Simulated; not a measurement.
All numbers were calculated with an electronic-structure code.

Basis-set series for C₄H₅N (`N#CC1CC1`). Total charge 0; spin multiplicity 1. The geometry is a stationary point of PBE0-D4/def2-TZVP.

```json
{"functional": "PBE0-D4", "basis": "def2-SVP", "functions": "95", "energy (Eh)": "-209.73779", "HOMO (eV)": "-8.50", "LUMO (eV)": "0.78"}
{"functional": "PBE0-D4", "basis": "def2-QZVPP", "functions": "435", "energy (Eh)": "-209.98027", "HOMO (eV)": "-8.56", "LUMO (eV)": "0.22"}
{"functional": "ωB97M-V", "basis": "def2-SVP", "functions": "95", "energy (Eh)": "-209.89063", "HOMO (eV)": "-10.71", "LUMO (eV)": "2.78"}
{"functional": "ωB97M-V", "basis": "def2-QZVPP", "functions": "435", "energy (Eh)": "-210.14334", "HOMO (eV)": "-10.79", "LUMO (eV)": "1.56"}
```

(1) Give the rows for def2-TZVPP. (Best estimate.)

Answers

(1) The calculation gave: 
```csv
functional,basis,functions,energy (Eh),HOMO (eV),LUMO (eV)
PBE0-D4,def2-TZVPP,225,-209.96913,-8.54,0.48
ωB97M-V,def2-TZVPP,225,-210.13295,-10.77,2.27
```

Positive LUMOs are unbound and depend on the basis.

Wall times of runs on this molecule (10 atoms): PBE0-D4/def2-SVP single point, 0.6 s; PBE0-D4/def2-QZVPP single point, 5 s; wB97M-V/def2-TZVPP single point, 6.5 s; PBE0-D4/def2-TZVP vibrational analysis, 76 s. They ran on 4 threads of Arm Neoverse V2. The hosts were shared, so the times are rough. The program was a development build.
